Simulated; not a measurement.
fcc Pd was calculated with LDA (PAW).

Run with plane-wave cutoff 520 eV, 28×28×28 k mesh, Fermi–Dirac smearing of 0.041 eV width (chosen automatically), scalar-relativistic PAW data made under PBE.

Computed at the level's own relaxed cell.

Hill averages of the elastic tensor: K = 226.6 GPa, G = 55.7 GPa. Volume 14.152 Å³/atom, mean atomic mass 106.420 u.

Work out the density, the sound velocities of a polycrystal and the elastic Debye temperature, and Pugh's ratio at this level.

ρ = 1.66054 × 106.420/14.152 = 12.487 g/cm³. v_l = √[(K + 4G/3)/ρ] = 4.909 km/s and v_t = √(G/ρ) = 2.112 km/s. The mean follows from 3/v_m³ = 1/v_l³ + 2/v_t³: v_m = 2.386 km/s. Θ_D = (ħ/k_B) v_m (6π²/V)^(1/3) = 76.38 K Å s/km × 2.386 × 1.6114 Å⁻¹ = 294 K, counting all atoms of the cell. K/G = 4.07, to be set beside Pugh's rough bound of 1.75 between brittle and ductile metals.
